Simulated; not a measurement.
We consider 1T (CdI2-type) HfSe₂, described by PBE-D4 (PAW).

Run with plane-wave cutoff 520 eV, 12×12×6 k mesh (along the axes of the cell as run), Fermi–Dirac smearing 0.01 eV, scalar-relativistic PAW data made under PBE.

Cell (relaxed at this level):

```cif
data_HfSe2
_chemical_formula_sum 'Hf1 Se2'
_space_group_name_H-M_alt 'P 1'
_space_group_IT_number 1
_cell_length_a 3.72918
_cell_length_b 3.72918
_cell_length_c 6.17479
_cell_angle_alpha 90.000
_cell_angle_beta 90.000
_cell_angle_gamma 120.000
loop_
_space_group_symop_operation_xyz
  'x, y, z'
loop_
_atom_site_label
_atom_site_type_symbol
_atom_site_fract_x
_atom_site_fract_y
_atom_site_fract_z
_atom_site_occupancy
Hf1 Hf 0.00000 0.00000 0.00000 1
Se1 Se 0.33333 0.66667 0.25678 1
Se2 Se 0.66667 0.33333 0.74322 1
```

Problem. Estimate the bulk modulus B0, band gap and smallest direct gap on the k points sampled that the calculation returns.

Solution. 
* **bulk modulus B0**: 27.3 GPa
* **band gap**: 0.34 eV
* **smallest direct gap on the k points sampled**: 1.43 eV

Note: the bulk modulus comes from volumes at which shape and atoms were relaxed.

Spin–orbit coupling is not included.

Static lattice: no zero-point or thermal effects.

It cost around 3 core-minutes (rough) of CPU time.

The program is a code for electronic structure.
